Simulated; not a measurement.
For GeTe (R3m, No. 160, 2 atoms in the cell), PBE (plane waves, PAW) gives:

| Property | Value |
|---|---|
| lattice constant a | 4.227 Å |
| c axis length | 10.921 Å |
| cohesive energy | 3.16 eV/atom |

What does HSE06 (PAW) give for the same quantities?


- lattice constant a: 4.179 Å (falls by 1.1 %)
- lattice parameter c: 10.948 Å (increases by 0.2 %)
- cohesive energy: 3.02 eV/atom (drops by 0.14 eV/atom)

Changes are worked out from the printed values.

Unless a cell is named, each level is at its own relaxed cell (PBE 28.16, HSE06 27.59 Å³/atom).

Levels without +SOC leave out spin–orbit coupling, which shifts energies and cells of such heavy elements.

Caveats: the relaxation could not lower the start's symmetry, so the cell can be a saddle point above a distorted one (PBE, HSE06). The program's density-functional and Hartree–Fock values are scalar-relativistic unless marked +SOC, with PAW data made under PBE.
